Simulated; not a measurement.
Counterpoise correction, worked out

The pair of CH4 (SMILES C, atoms 1–5) and CO2 (SMILES O=C=O, atoms 6–8), both closed shells, in one local arrangement (a lower one may exist), relaxed at PBE0-D4/def2-TZVP:

```
8
angstrom
C 0.1330 -0.0852 -1.2947
H -0.6804 0.6358 -1.2126
H -0.1658 -1.0257 -0.8320
H 1.0196 0.3077 -0.7973
H 0.3568 -0.2568 -2.3472
O -0.9899 -0.7226 2.1395
C -0.2211 0.1415 2.1600
O 0.5477 1.0055 2.1839
```

Computed with an electronic-structure code (basis: def2-TZVPPD); correlated methods freeze the cores.

CCSD(T) total energies in eV:

| system | geometry | basis functions | energy |
| --- | --- | --- | --- |
| pair | pair | all | -6225.37257 |
| CH4 | as in the pair | all (partner as ghosts) | -1100.41544 |
| CO2 | as in the pair | all (partner as ghosts) | -5124.92344 |
| CH4 | as in the pair | its own | -1100.41219 |
| CO2 | as in the pair | its own | -5124.91553 |
| CH4 | free (PBE0-D4 minimum) | its own | -1100.41235 |
| CO2 | free (PBE0-D4 minimum) | its own | -5124.91565 |

**Question.** Work out the interaction energy with and without the counterpoise correction, the superposition error, and the binding energy from the relaxed fragments.

**Answer.** Without correction: -6225.37257 − (-1100.41219) − (-5124.91553) = -0.04485 eV.
With correction (each fragment in the whole basis): -6225.37257 − (-1100.41544) − (-5124.92344) = -0.03369 eV = -0.78 kcal/mol.
The superposition error is the difference, 0.01116 eV, 25 % of the uncorrected value: each fragment borrows its partner's functions.
Deformation from the free shapes: 0.00016 eV for CH4 and 0.00012 eV for CO2.
Binding energy from relaxed fragments: -0.03369 + 0.00016 + 0.00012 = -0.03341 eV = -0.77 kcal/mol (electronic, without zero-point energy; negative means bound). For comparison, the corrected interaction energy by CCSD(T) at an estimated basis limit (MP2 extrapolated from triple and quadruple zeta, plus CCSD(T) − MP2 in triple zeta) is -0.039 eV; triple zeta with the correction binds less.

T1 diagnostic: at most 0.019.

For scale, one of the runs: CCSD(T)/def2-TZVPPD, 222 basis functions, launched by `dft run in.yaml --threads 4 --pin off --events-out ev --progress --plain --max-ram 9574MiB`. The run took 20 s on 4 CPU threads of an Intel Xeon 6975P-C (shared host), with 4 GiB of host memory at its peak.
